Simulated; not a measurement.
Input:

Input:
```yaml
crystal:
  periodic: [false, false, false]
  atoms:
    - {symbol: C, position_ang: [0.05642585, 0.73130304, -0.13077437]}
    - {symbol: C, position_ang: [1.52312736, 0.67639230, 0.04806753]}
    - {symbol: Cl, position_ang: [-0.86834479, -0.70435064, 0.04930713]}
    - {symbol: H, position_ang: [-0.46096356, 1.53945918, -0.62387398]}
    - {symbol: H, position_ang: [1.93775869, 1.68571894, 0.03825061]}
    - {symbol: H, position_ang: [1.79264150, 0.19872643, 0.99385005]}
    - {symbol: H, position_ang: [2.01510562, 0.10388438, -0.75020696]}
basis:
  gaussian:
    orbitals: STO-3G
magnetization: {spin_polarized: true, initial_magnetization: 1}
correlation: {method: ccsd_t, electrons: outside_noble_gas}
```

Q: Which total energy does the run end on?

A: -531.79832 Eh (CCSD(T)/STO-3G). The basis has 23 functions.
